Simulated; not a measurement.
Input file for the program: R-r2SCAN/def2-TZVPPD on H2S (SMILES S) with ghost functions. Files ending in .json are basis or fitting sets from the Basis Set Exchange.

Input:
```yaml
crystal:
  periodic: [false, false, false]
  atoms:
    - {symbol: S, position_ang: [0.11707214, -0.62044738, 0.19740103]}
    - {symbol: H, position_ang: [0.56597115, 0.62354368, -0.03293470]}
    - {symbol: H, position_ang: [-1.16582462, -0.24740611, 0.06577021]}
basis:
  gaussian:
    orbitals: def2-TZVPPD.json
    ghost_atoms:
      - {symbol: Si, position_ang: [1.25084799, -0.13110778, 3.68506150]}
      - {symbol: Si, position_ang: [-0.98875350, 0.56821351, 3.52858969]}
      - {symbol: H, position_ang: [2.09813491, 0.58716067, 2.70332862]}
      - {symbol: H, position_ang: [1.36843146, -1.58798144, 3.44477564]}
      - {symbol: H, position_ang: [1.78008701, 0.16021978, 5.04220454]}
      - {symbol: H, position_ang: [-1.47700881, 1.03653972, 4.85103663]}
      - {symbol: H, position_ang: [-1.86761891, -0.53863766, 3.08228289]}
      - {symbol: H, position_ang: [-1.12509659, 1.69242701, 2.57033655]}
hamiltonian:
  xc: {name: r2SCAN}
scf: {lower_state_search: off}
```

The head of its log:

```
WARN dft: RAYON_NUM_THREADS=1 ignored (pool sized by the plan → 1); use --threads N
Functional definition: r2SCAN
these checks for a lower state are left out or cut short: stability, starts, cluster_reference, orbital_swaps, neighbouring_geometries, increment
integrals: 0.28 GiB planned
1352 factors; their error is unknown
mean field: 1.58 GiB planned
mean field evaluation 1: about -10866.9770 eV, gradient 1.5e1 eV
mean field evaluation 2: about -10867.1146 eV, gradient 1.5e1 eV
```

Q: Give the final energy of this run.

A: -399.3752 hartree.
